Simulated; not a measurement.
One arrangement of a pair

The pair of CH$_{3}$F (SMILES CF, atoms 1–5) and CH$_{3}$F (SMILES CF, atoms 6–10), both closed shells, in one local arrangement (a lower one may exist), relaxed at PBE0-D4/def2-TZVP:

```
10
angstrom
C -0.0252 0.1408 -1.9640
F -0.0743 -0.0873 -3.3232
H 0.7918 0.8300 -1.7438
H 0.1435 -0.8076 -1.4497
H -0.9715 0.5752 -1.6374
C 0.0278 -0.1715 2.0711
F 0.0162 0.7292 1.0268
H 1.0190 -0.6248 2.1381
H -0.7235 -0.9418 1.8845
H -0.2036 0.3578 2.9976
```

Computed with an electronic-structure code (basis: def2-TZVPPD, with def2-QZVPPD for the basis limit); correlated methods freeze the cores. B3LYP uses VWN-RPA correlation. Extrapolation: Hartree–Fock as exp(−7.88 √X), correlation as X^−2.97. Interaction energies count from these two fragments, frozen as in the pair, with the counterpoise correction; negative means bound.

Problem. What is the interaction energy by CCSD(T) at an estimated basis limit (MP2 extrapolated from triple and quadruple zeta, plus CCSD(T) − MP2 in triple zeta)? (To be estimated.)

Solution. By the calculation: -6.1 kJ/mol. Hartree–Fock alone gives -2.5 kJ/mol at the basis limit. It counts from the two fragments frozen as in the pair.

The same quantity by other methods in triple zeta, and each one's difference from that estimate:
```tsv
method	E_int (kJ/mol)	difference
PBE-D4	-5.7	0.4
revPBE-D4	-4.6	1.5
BLYP-D4	-4.5	1.6
r2SCAN-D4	-6.2	0.0
B97M-V	-5.6	0.5
PBE0-D4	-5.6	0.5
B3LYP-D4	-5.4	0.7
HSE06-D4	-5.6	0.5
wB97X-V	-6.1	0.0
wB97M-V	-5.8	0.3
B2PLYP	-3.8	2.3
HF	-2.5	3.6
MP2	-5.3	0.8
CCSD	-5.2	0.9
CCSD(T)	-5.6	0.5
```
Differences are method less estimate.

Basis-set superposition shift (counterpoise-corrected less uncorrected): CCSD(T) 1.3; MP2 1.3; HF 0.1; PBE0-D4 0.2; wB97M-V 0.2 kJ/mol.

No T1 diagnostic of these runs exceeds 0.011.

For scale, one of the runs: CCSD(T)/def2-TZVPPD, 256 basis functions, launched by `dft run in.yaml --threads 4 --pin off --events-out ev --progress --plain --max-ram 9574MiB`. The run took 35 s on 4 CPU threads of an Intel Xeon 6975P-C (shared host), with 6.8 GiB of host memory at its peak.
